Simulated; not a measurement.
Input (BLYP/def2-TZVPD):

Input:
```yaml
crystal:
  periodic: [false, false, false]
  atoms:
    - {symbol: C, position_ang: [0.90052546, -0.56668612, 0.03712340]}
    - {symbol: C, position_ang: [2.39178388, -0.21072444, 0.02785972]}
    - {symbol: C, position_ang: [0.08456244, 0.71356583, 0.13061417]}
    - {symbol: H, position_ang: [0.69681967, -1.19993557, 0.91006203]}
    - {symbol: H, position_ang: [0.69360926, -1.20636106, -0.84731521]}
    - {symbol: H, position_ang: [3.02621860, -1.10472435, -0.00015858]}
    - {symbol: Cl, position_ang: [-1.77223671, 0.11251524, -0.02631381]}
    - {symbol: H, position_ang: [2.63936733, 0.39901487, -0.84795219]}
    - {symbol: H, position_ang: [2.64612132, 0.37695155, 0.91395249]}
    - {symbol: H, position_ang: [0.16465716, 1.20536388, -0.85483764]}
basis:
  gaussian:
    orbitals: def2-TZVPD
hamiltonian:
  xc: {name: BLYP}
total_charge: -1
output: {forces: true}
```

End of the output:

```
integrals: 0.12 GiB planned
1108 factors; their error is unknown
mean field: 0.96 GiB planned
mean field evaluation 1: about -15720.5411 eV, gradient 6.2e1 eV
mean field evaluation 2: about -15647.2906 eV, gradient 1.5e2 eV
mean field evaluation 4: about -15729.8289 eV, gradient 1.5e1 eV
mean field evaluation 8: about -15730.3979 eV, gradient 1.0e-1 eV
mean field evaluation 16: about -15730.3511 eV, gradient 1.2e-3 eV
mean field -15730.35111420 eV, -578.0797410317 hartree, gradient 1.0e-5 eV, S^2 0.000000; 0 other end points of the search recorded, 0 dependent functions left out
the calculation of the forces begins
reference -15730.35149663 eV, -578.0797550860 hartree; 21, 21 occupied and 190, 190 virtual orbitals, 1108 factors
Total energy: -15730.35149663 eV, -578.0797550860 hartree
Atom 0 at     0.900525    -0.566686     0.037123 Å, force    -0.001019     0.030886     0.125168 eV/Å
Atom 1 at     2.391784    -0.210724     0.027860 Å, force     0.110312    -0.003098    -0.012772 eV/Å
Atom 2 at     0.084562     0.713566     0.130614 Å, force    -0.046848     0.053023     0.058560 eV/Å
Atom 3 at     0.696820    -1.199936     0.910062 Å, force    -0.041438    -0.130750     0.155756 eV/Å
Atom 4 at     0.693609    -1.206361    -0.847315 Å, force    -0.052636    -0.142895    -0.222633 eV/Å
Atom 5 at     3.026219    -1.104724    -0.000159 Å, force     0.126308    -0.174576    -0.007523 eV/Å
Atom 6 at    -1.772237     0.112515    -0.026314 Å, force    -0.258250     0.001076     0.017580 eV/Å
Atom 7 at     2.639367     0.399015    -0.847952 Å, force     0.072894     0.120576    -0.170623 eV/Å
Atom 8 at     2.646121     0.376952     0.913952 Å, force     0.078271     0.120459     0.186753 eV/Å
Atom 9 at     0.164657     1.205364    -0.854838 Å, force     0.012406     0.125299    -0.130266 eV/Å
Dipole moment:     0.517915    -0.398322    -0.223915 e Å
```

It need not be the lowest isomer of its formula. Whether it binds its extra electron was not tested at this geometry.
